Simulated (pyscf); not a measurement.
# Elimination: `[CH2]=[N][CH3]` → `[CH]#[N]` + `[CH4]`

Gas phase, singlet surface, charge 0. Bonds broken: C1–H4, N2–C3. Bonds formed: C3–H4. PySCF, gas phase, ωB97X-D3(BJ)/def2-SVP geometries.

Transition state (Å):

```xyz
8

C      0.3788     0.3106    -0.6595
N      0.9898     0.5243     0.3707
C     -0.9970    -0.5518     1.2594
H     -0.7022    -0.2452    -0.5041
H      0.6331     0.5320    -1.7065
H     -0.2214    -1.2093     0.8982
H     -1.6248    -0.9398     2.0756
H     -1.0797     0.5040     1.0526
```

One imaginary mode, 1010i cm⁻¹; descent along it reached the two sides named, in the forms told below.

```json
[
 {"bond": "C1–H4", "change": "breaks", "reactant side (Å)": "1.110", "saddle": "1.225", "product side": "3.0"},
 {"bond": "N2–C3", "change": "breaks", "reactant side (Å)": "1.457", "saddle": "2.428", "product side": "4.0"},
 {"bond": "C3–H4", "change": "forms", "reactant side (Å)": "2.582", "saddle": "1.814", "product side": "1.080"}
]
```

Electronic energies relative to the reactant's lowest minimum found (kcal/mol):

```tsv
level	barrier	reaction energy	reverse barrier
ωB97X-D3(BJ)/def2-TZVP	102.4	+0.7	101.7
PBE/def2-TZVP	84.7	+2.2	82.5
r²SCAN/def2-TZVP	89.2	+1.3	87.9
B3LYP-D3(BJ)/def2-TZVP	91.3	-0.4	91.7
PBE0-D3(BJ)/def2-TZVP	96.4	+4.6	91.8
M06-2X/def2-TZVP	100.7	-0.5	101.2
ωB97M-D3(BJ)/def2-TZVP	98.3	-1.6	99.9
HF/def2-TZVP	121.8	-6.6	128.4
```

With ωB97M-D3(BJ)/def2-TZVP energies and thermal terms (ideal gas, 1 atm, RRHO with modes under 100 cm⁻¹ raised to 100, one conformer, R ln 2 for chiral ones without a mode under 150 cm⁻¹), in kcal/mol:

| T (K) | ΔH‡ | ΔG‡ | ΔH | ΔG |
|---|---|---|---|---|
| 298 | 93.9 | 93.8 | -4.6 | -13.6 |
| 600 | 94.3 | 93.5 | -4.2 | -23.0 |
| 900 | 94.4 | 93.0 | -4.5 | -32.4 |
| 1200 | 94.3 | 92.6 | -5.2 | -41.6 |

The saddle has a mirror plane, which the descent keeps, so on the reactant side it ends with the methyl group at the top of its rotation barrier, not in a minimum: 2.1 kcal/mol over the lowest minimum found and 100.4 kcal/mol under the saddle at ωB97X-D3(BJ)/def2-TZVP. The same reactants have a lower exit, to H₂C=N• + CH₃• (no saddle counted: cutting one bond costs +78.9 kcal/mol at ωB97M-D3(BJ)/def2-TZVP, against +98.3 kcal/mol here). H₂C=N–CH₃ lies 9.1 kcal/mol over its isomer H₃C–CH=NH (electronic energy, ωB97M-D3(BJ)/def2-TZVP). One saddle was located; it need not be the lowest between these sides. The saddle was optimised without spin polarisation, and a restricted solution there is unstable towards it, so biradical character is likely and single-reference numbers are less safe.
